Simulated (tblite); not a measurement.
**C2H5NS (SMILES [H]/N=C/SC) at GFN1-xTB**

What is the energy change on altering one bond length of C2H5NS at GFN1-xTB? 

Program for the calculation: tblite 0.8.0.

22 further runs of the same task are left out: 22 set aside as unsound or not needed.

**1. The molecule**

C2H5NS has 9 atoms, charge 0, and is taken as a singlet. SMILES: `[H]/N=C/SC`. Geometry: relaxed at GFN2-xTB. This is one conformer, not always the lowest.

Bond lengths: C1–S2 1.812 Å, S2–C3 1.732 Å, C3–N4 1.258 Å, C1–H5 1.084 Å, C1–H6 1.085 Å, C1–H7 1.085 Å, C3–H8 1.094 Å, N4–H9 1.015 Å. Some angles: C1–S2–C3 99.9°, S2–C3–N4 121.1°, S2–C1–H5 107.2°, S2–C1–H6 108.5°, S2–C1–H7 108.5°, S2–C3–H8 111.0°, N4–C3–H8 127.9°, C3–N4–H9 115.5°, H5–C1–H6 111.2°, H5–C1–H7 111.2°.

**2. Energy and gradient at GFN1-xTB**

Contents of input.xyz:

```xyz
9

C     -0.208700     1.090670    -0.923910
S      1.200780    -0.016230    -0.653600
C      0.570840    -0.994240     0.629810
N     -0.583830    -0.798960     1.088400
H      0.066600     1.772320    -1.721160
H     -0.408330     1.625100    -0.001190
H     -1.069250     0.490770    -1.199640
H      1.299030    -1.748170     0.942630
H     -0.867140    -1.421270     1.838670
```

Contents of job.py:

```python
# GFN1-xTB energy and gradient
import json
import numpy as np
from tblite.interface import Calculator
from tblite.interface import symbols_to_numbers

symbols = list(map(str, np.loadtxt("input.xyz", skiprows=2, usecols=0, dtype=str, ndmin=1)))
numbers = np.array(symbols_to_numbers(symbols))
positions = np.loadtxt("input.xyz", skiprows=2, usecols=(1, 2, 3), ndmin=2) / 0.5291772

calc = Calculator("GFN1-xTB", numbers, positions, charge=0, uhf=0)
calc.set("verbosity", 0)
calc.set("accuracy", 0.1)
calc.add("spin-polarization", 1.0)
result = calc.singlepoint()

print(f"E(total): {result.get('energy') * 27.211386:.8f} eV")
eps = np.atleast_2d(result.get("orbital-energies")) * 27.211386
occ = np.atleast_2d(result.get("orbital-occupations"))
filled = occ.sum(axis=0) if eps.shape[0] == 1 else occ[0]
homo = np.nonzero(filled > 0.5)[0].max()
print("  MO   occupation   energy/eV")
for i in range(max(0, homo - 4), min(eps.shape[1], homo + 5)):
    print(f"{i + 1:4d} {filled[i]:10.4f} {eps[0, i]:12.4f}")
mu = result.get("dipole") * 2.541746
print(f"Dipole moment: {np.linalg.norm(mu):.4f} D, components " + " ".join(f"{c:.4f}" for c in mu))
q = result.get("charges")
g = result.get("gradient")
print("atom     charge      dE/dx        dE/dy        dE/dz   (Eh/bohr)")
for i, s in enumerate(symbols):
    print(f"{s:<2}{i + 1:<3} {q[i]:9.4f} {g[i, 0]:12.7f} {g[i, 1]:12.7f} {g[i, 2]:12.7f}")
print(f"gradient norm {np.linalg.norm(g):.6f} Eh/bohr")
out = {k: np.asarray(result.get(k)).tolist() for k in ("energy", "gradient", "charges", "dipole", "orbital-energies", "orbital-occupations")}
out.update(symbols=symbols, positions=(positions * 0.529177210903).tolist())
json.dump(out, open("results.json", "w"))
```

Started as:

```
python job.py
```

The log of the run:

```text
E(total): -375.08841953 eV
  MO   occupation   energy/eV
   8     1.0000     -13.7666
   9     1.0000     -13.1954
  10     1.0000     -13.0308
  11     1.0000     -11.3442
  12     1.0000     -11.0217
  13     0.0000      -6.8833
  14     0.0000      -5.2581
  15     0.0000      -3.9696
  16     0.0000      -2.8715
Dipole moment: 1.2657 D, components 0.6643 -0.9414 0.5237
atom     charge      dE/dx        dE/dy        dE/dz   (Eh/bohr)
C 1     -0.0087   -0.0040835    0.0055381   -0.0031263
S 2     -0.0962   -0.0045973   -0.0002843    0.0028199
C 3      0.2288   -0.0062298   -0.0025618    0.0058362
N 4     -0.4569    0.0074778   -0.0035091   -0.0007328
H 5      0.0347    0.0005615   -0.0005731    0.0002178
H 6      0.0411    0.0026170   -0.0026191   -0.0000877
H 7      0.0410    0.0032877   -0.0015872    0.0009554
H 8      0.0144    0.0018322    0.0017381   -0.0026375
H 9      0.2017   -0.0008657    0.0038585   -0.0032451
gradient norm 0.017397 Eh/bohr
```

Run time: 0.35 s. Hardware: 1 thread of Intel Xeon at 2.70GHz, shared host.

**3. The distorted shape at the same level**

Contents of xtb_job.py:

```python
import json
import numpy as np
from ase import Atoms
from ase.units import Bohr
from tblite.ase import TBLite
from ase.units import kJ, mol as mol_
from ase.units import Debye

system = Atoms(["C", "S", "C", "N", "H", "H", "H", "H", "H"], positions=Bohr * np.array([
    [-0.205750, 1.556069, -2.617843],
    [2.457782, -0.535669, -2.107031],
    [1.267368, -2.383840, 0.318262],
    [-0.914643, -2.014815, 1.184872],
    [0.314492, 2.844200, -4.124427],
    [-0.771632, 3.070994, -0.002249],
    [-1.831953, 0.422422, -3.138897],
    [2.643447, -3.808562, 0.909406],
    [-1.450021, -3.190810, 2.602676],
]))
start = system.get_positions()

system.calc = TBLite(method="GFN1-xTB", charge=0, accuracy=0.1, spin_polarization=1.0)
print(f"E: {system.get_potential_energy() / (kJ / mol_):.6f} kJ/mol")
print(f"Dipole: {np.linalg.norm(system.get_dipole_moment()) / Debye:.4f} D")
print("Charges:", np.round(system.get_charges(), 4))
print("Forces (eV/angstrom):")
for a, F in zip(system, system.get_forces()):
    print(f"{a.symbol:<2} {F[0]:11.6f} {F[1]:11.6f} {F[2]:11.6f}")
json.dump(dict(energy=system.get_potential_energy(), forces=system.get_forces().tolist(), dipole=system.get_dipole_moment().tolist(), charges=system.get_charges().tolist(),
               symbols=system.get_chemical_symbols(), start=start.tolist(), final=system.positions.tolist()), open("results.json", "w"))
```

Started as:

```
python xtb_job.py
```

The log of the run:

```text
------------------------------------------------------------
  cycle        total energy    energy error   density error
------------------------------------------------------------
      1     -13.61004783645  -1.3740116E+01   3.7613930E-01
      2     -13.70449718203  -9.4449346E-02   2.1510588E-01
      3     -13.70814629837  -3.6491163E-03   1.0413451E-01
      4     -13.71079057488  -2.6442765E-03   1.4116130E-02
      5     -13.71117593959  -3.8536471E-04   3.1524622E-03
      6     -13.71120348737  -2.7547783E-05   7.5876886E-04
      7     -13.71120518138  -1.6940121E-06   2.1906597E-04
      8     -13.71120522085  -3.9463966E-08   1.0047070E-04
      9     -13.71120524575  -2.4898402E-08   4.3160055E-05
     10     -13.71120525169  -5.9401515E-09   3.6343372E-06
     11     -13.71120525171  -1.8593127E-11   1.6962634E-06
------------------------------------------------------------

 total:                                   0.007 sec
E: -35998.764435 kJ/mol
Dipole: 1.5677 D
Charges: [ 0.0143 -0.0869  0.2294 -0.45    0.033   0.002   0.04    0.0154  0.2028]
Forces (eV/angstrom):
C     0.022906    1.208985    3.343836
S    -0.275142    0.508004   -0.096102
C     0.279177    0.049192   -0.261183
N    -0.349213    0.158302    0.023153
H    -0.087079    0.240724    0.321196
H     0.684196   -2.210329   -4.026740
H    -0.233584    0.314984    0.376122
H    -0.094879   -0.084698    0.136747
H     0.053620   -0.185163    0.182970
```

Run time: 0.25 s. Hardware: 1 thread of Intel Xeon at 2.70GHz, shared host.

**4. What came out**

At GFN1-xTB:

| quantity | value |
| --- | --- |
| first shape: total energy | -13.78425 Eh |
| first shape: dipole moment | 1.27 D |
| first shape: HOMO energy | -11.02 eV |
| first shape: LUMO energy | -6.88 eV |
| first shape: HOMO–LUMO gap | 4.14 eV |
| first shape: largest force on an atom | 0.458 eV/Å |
| distorted shape: total energy | -13.71121 Eh |
| distorted shape: dipole moment | 1.57 D |
| distorted shape: largest force on an atom | 4.644 eV/Å |
| energy change with the C1–H6 bond stretched from 1.085 to 1.627 Å | 1.988 eV |

**Reading.** With the C1–H6 bond stretched from 1.085 to 1.627 Å the energy rises by 1.99 eV (192 kJ/mol). The first shape isn't relaxed at this level, so the change isn't measured from a minimum. The largest force (first shape) is 0.46 eV/Å: the shape isn't a stationary point for this species at this level. Mulliken charges (first shape) run from -0.46 on N4 to +0.23 on C3. Mulliken charges (distorted shape) run from -0.45 on N4 to +0.23 on C3.
